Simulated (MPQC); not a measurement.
# HO2 (hydroperoxy): USVWN5/def2-TZVPPD

What is the vertical electron affinity of HO2 (hydroperoxy) at USVWN5/def2-TZVPPD? 

The calculation is run with MPQC 2.3.1.

8 further runs of the same task are left out: 1 that didn't finish, 7 set aside as unsound or not needed.

## Step 1: The structure to begin with

HO2 has 3 atoms, charge 0, and is taken as a doublet. SMILES: `[O]O`. The shape is that of a PBE0-D4/def2-TZVP optimisation.

Bond lengths: O1–O2 1.309 Å, O2–H3 0.975 Å. Angles: O1–O2–H3 105.8°.

## Step 2: The energy at USVWN5/def2-TZVPPD

Input file mol.in:

```
molecule<Molecule>: (
    symmetry = c1
    unit = angstrom
    { atoms geometry } = {
        O  [ -0.355150     0.941950    -0.088650 ]
        O  [ -0.244540    -0.359400    -0.172440 ]
        H  [ 0.599690    -0.582550     0.261090 ]
    }
)
basis<GaussianBasisSet>: (
    name = "def2-TZVPPD"
    molecule = $:molecule
    basisdir = "."
    puream = yes
)
mpqc: (
    checkpoint = no
    savestate = no
    restart = no
    do_energy = yes
    do_gradient = no
    optimize = no
    mole<UKS>: (
        molecule = $:molecule
        basis = $:basis
        total_charge = 0
        multiplicity = 2
        memory = 1000000000
        print_evals = yes
        print_npa = yes
        maxiter = 120
        value_accuracy = 1e-08
        functional<StdDenFunctional>: ( name = "SVWN5" )
        integrator<RadialAngularIntegrator>: ( grid = xfine )
        guess_wavefunction<ExtendedHuckelWfn>: (
            molecule = $:molecule
            total_charge = 0
            multiplicity = 2
            basis<GaussianBasisSet>: (
                name = "STO-3G"
                molecule = $:molecule
            )
        )
    )
)
```

The basis set def2-TZVPPD is read from a file made from the Basis Set Exchange's data (not shown).

Launch:

```sh
mpqc mol.in > mol.out
```

Log:

```text
MPQC: Massively Parallel Quantum Chemistry
                                   Version 2.3.1

  Using IntegralV3 by default for molecular integrals evaluation

  USCF::init: total charge = 0

  alpha = [ 9 ]
  beta  = [ 8 ]

  Molecular formula HO2

  The following keywords in "mol.in" were ignored:
    mpqc:mole:guess_wavefunction:multiplicity

  MPQC options:
    matrixkit     = <ReplSCMatrixKit>
    restart       = no
    checkpoint    = no
    savestate     = no
    do_energy     = yes
    do_gradient   = no
    optimize      = no
    write_pdb     = no
    print_mole    = yes
    print_timings = yes

  SCF::compute: energy accuracy = 1.0000000e-08

  nuclear repulsion energy =   32.5305592621

  Projecting guess wavefunction into the present basis set
      Using symmetric orthogonalization.
      n(basis):            11
      Maximum orthogonalization residual = 1.80607
      Minimum orthogonalization residual = 0.363873
      docc = [ 8]
      socc = [ 1]

      Projecting the guess density.

        The number of electrons in the guess density = 17
        Using symmetric orthogonalization.
        n(basis):            97
        Maximum orthogonalization residual = 6.7484
        Minimum orthogonalization residual = 0.000288684
        The number of electrons in the projected density = 16.9703

      Projecting the guess density.

        The number of electrons in the guess density = 17
        The number of electrons in the projected density = 16.9703

  Beginning iterations.  Basis is def2-TZVPPD.
  Integrated electron density error = -0.000149339740
  iter     1 energy = -140.7059664505 delta = 4.15281e-02
  Integrated electron density error = -0.000212368529
  iter     2 energy = -149.6976107345 delta = 2.97688e-02
  Integrated electron density error = -0.000138260481
  iter     3 energy = -149.7333608947 delta = 1.10275e-02
  Integrated electron density error = -0.000009133459
  iter     4 energy = -149.8009115904 delta = 8.58420e-03
  Integrated electron density error = -0.000009842602
  iter     5 energy = -149.8901258408 delta = 2.68469e-03
  Integrated electron density error = -0.000009583761
  iter     6 energy = -149.9050091217 delta = 1.25953e-03
  Integrated electron density error = 0.000002125575
  iter     7 energy = -149.9064410237 delta = 5.31305e-04
  Integrated electron density error = 0.000002141854
  iter     8 energy = -149.9064723943 delta = 1.29236e-04
  Integrated electron density error = -0.000000204142
  iter     9 energy = -149.9064977695 delta = 5.93081e-05
  Integrated electron density error = -0.000000207224
  iter    10 energy = -149.9065190267 delta = 4.92466e-05
  [... 35 further iterations ...]
  Integrated electron density error = 0.000000026425
  iter    46 energy = -149.9065237833 delta = 4.06379e-08
  Integrated electron density error = 0.000000026425
  iter    47 energy = -149.9065237833 delta = 3.52654e-08
  Integrated electron density error = 0.000000026425
  iter    48 energy = -149.9065237833 delta = 3.04154e-08
  Integrated electron density error = 0.000000026425
  iter    49 energy = -149.9065237833 delta = 2.64047e-08
  Integrated electron density error = 0.000000026425
  iter    50 energy = -149.9065237833 delta = 2.31876e-08
  Integrated electron density error = 0.000000026425
  iter    51 energy = -149.9065237833 delta = 1.97956e-08
  Integrated electron density error = 0.000000026425
  iter    52 energy = -149.9065237833 delta = 1.72018e-08
  Integrated electron density error = 0.000000026425
  iter    53 energy = -149.9065237833 delta = 1.50038e-08
  Integrated electron density error = 0.000000026424
  iter    54 energy = -149.9065237833 delta = 1.28771e-08
  Integrated electron density error = 0.000000026424
  iter    55 energy = -149.9065237833 delta = 1.12317e-08

  <S^2>exact = 0.750000
  <S^2>      = 0.751811

  total scf energy = -149.9065237833
Value of the MolecularEnergy: -149.9065237833

  Unrestricted Kohn-Sham (UKS) Parameters:
    Function Parameters:
      value_accuracy    = 9.845567e-09 (1.000000e-08) (computed)
      gradient_accuracy = 0.000000e+00 (1.000000e-06)
      hessian_accuracy  = 0.000000e+00 (1.000000e-04)

    Molecule:
      Molecular formula: HO2
      molecule<Molecule>: (
        symmetry = c1
        unit = "angstrom"
        {  n atoms                        geometry                     }={
           1     O [   -0.3551500000     0.9419500000    -0.0886500000]
           2     O [   -0.2445400000    -0.3594000000    -0.1724400000]
           3     H [    0.5996900000    -0.5825500000     0.2610900000]
        }
      )
      Atomic Masses:
         15.99491   15.99491    1.00783

    Electronic basis:
      GaussianBasisSet:
        nbasis = 97
        nshell = 35
        nprim  = 55
        name = "def2-TZVPPD"
    Natural Population Analysis:
       n   atom    charge     ne(S)     ne(P)     ne(D)     ne(F)
        1    O   -0.185122  3.866419  4.310015  0.008354  0.000334
        2    O   -0.276452  3.741403  4.515807  0.018675  0.000566
        3    H    0.461574  0.532698  0.005665  0.000063

    SCF Parameters:
      maxiter = 120
      density_reset_frequency = 10
      level_shift = 0.250000

    UnrestrictedSCF Parameters:
      charge = 0
      nalpha = 9
      nbeta = 8
      alpha = [ 9 ]
      beta  = [ 8 ]

    Functional:
      Standard Density Functional: SVWN5
      Sum of Functionals:
        +0.0000000000000000 Hartree-Fock Exchange
        +1.0000000000000000
          Object of type SlaterXFunctional
        +1.0000000000000000
          Object of type VWN5LCFunctional
    Integrator:
      RadialAngularIntegrator:
        Pruned xfine grid employed
                          CPU   Wall
mpqc:                  170.50 170.51
  NAO:                   0.02   0.02
  calc:                170.46 170.47
    vector:            170.46 170.47
      density:           0.09   0.09
      evals:             0.63   0.63
      extrap:            0.41   0.41
      fock:            168.74 168.76
        integrate:      87.87  87.87
  input:                 0.02   0.02
```

It took 2.8 min on 1 thread of Arm Neoverse N1, shared host; peak memory 0.53 GiB.

## Step 3: The singlet anion

Input file run.in:

```
% HO2
molecule<Molecule>: (
   symmetry = c1
   unit = angstrom
   { atoms geometry } = {
      O  [ -0.355150 0.941950 -0.088650 ]
      O  [ -0.244540 -0.359400 -0.172440 ]
      H  [ 0.599690 -0.582550 0.261090 ]
   }
)
basis<GaussianBasisSet>: (
   name = "def2-TZVPPD"
   molecule = $:molecule
   basisdir = "."
   puream = yes
)
mpqc: (
   checkpoint = no
   savestate = no
   restart = no
   do_energy = yes
   do_gradient = no
   optimize = no
   mole<CLKS>: (
      molecule = $:molecule
      basis = $:basis
      total_charge = -1
      memory = 1000000000
      print_evals = yes
      print_npa = yes
      maxiter = 120
      value_accuracy = 1e-08
      functional<StdDenFunctional>: ( name = "SVWN5" )
      integrator<RadialAngularIntegrator>: ( grid = xfine )
      guess_wavefunction<CLHF>: (
         molecule = $:molecule
         total_charge = -1
         memory = 1000000000
         value_accuracy = 1e-3
         basis<GaussianBasisSet>: (
            name = "MINI (Huzinaga)"
            molecule = $:molecule
         )
      )
   )
)
```

The basis set def2-TZVPPD is read from a file made from the Basis Set Exchange's data (not shown).

Launch:

```sh
mpqc run.in > run.out
```

Log:

```text
MPQC: Massively Parallel Quantum Chemistry
[...]
      CLSCF::init: total charge = -1
[...]
      nbasis = 11
[...]
      iter     1 energy = -148.6434082019 delta = 6.95852e-01
[...]
  Integrated electron density error = -0.000208220949
  iter     1 energy = -149.5118797553 delta = 4.67127e-02
  Integrated electron density error = 0.003320279286
  iter     2 energy = -146.4274544609 delta = 4.08951e+00
[...]
  Integrated electron density error = 0.000000017443
  iter    19 energy = -149.9300680070 delta = 2.11953e-07
  Integrated electron density error = 0.000000017443
  iter    20 energy = -149.9300680070 delta = 7.05652e-08
  Integrated electron density error = 0.000000017443
  iter    21 energy = -149.9300680070 delta = 7.72958e-08
  Integrated electron density error = 0.000000017443
  iter    22 energy = -149.9300680070 delta = 2.30572e-08
[...]
  LUMO is    10   A =   0.154962
  total scf energy = -149.9300680070
Value of the MolecularEnergy: -149.9300680070
[...]
        symmetry = c1
[...]
```

Wall time 45 s (1 thread of Arm Neoverse N1, shared host); peak memory 0.51 GiB.

## Step 4: What came out

Level: USVWN5/def2-TZVPPD.

| quantity | value |
| --- | --- |
| doublet HO2: total energy | -149.90652 Eh |
| doublet HO2: ⟨S²⟩ | 0.752 |
| singlet anion: total energy | -149.93007 Eh |
| singlet anion: HOMO energy | 3.40 eV |
| singlet anion: LUMO energy | 4.22 eV |
| singlet anion: HOMO–LUMO gap (to an unbound level, set by the basis) | 0.82 eV |
| vertical electron affinity (to the singlet anion) | 0.641 eV |

In words: At fixed nuclei the extra electron is bound by 0.64 eV (14.8 kcal/mol). The HOMO (singlet anion) lies at positive energy, 3.40 eV, as semi-local functionals often give for anions; only total energies tell whether the electron is bound.
